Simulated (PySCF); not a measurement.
Caution: the restricted solution is unstable towards spin-unrestricted or complex orbitals, so a lower solution exists.

Si$_{2}$, SMILES `[Si]=[Si]` (charge 0, multiplicity 1)

The numbers are results of B3LYP-D3(BJ)/def2-TZVP in PySCF 2.14.0, not measurements.

```json
{
 "HOMO": "-5.53 eV",
 "dipole_moment": "0.000 e·Å",
 "LUMO": "-4.60 eV",
 "HOMO–LUMO gap": "0.94 eV",
 "total_energy": "-578.8799 Ha",
 "cost": "about 3.0 core-seconds (a rough figure)"
}
```

```xyz
2

Si     1.1482     0.0000     0.0000
Si    -1.1482     0.0000     0.0000
```
Charge 0, spin multiplicity 1.
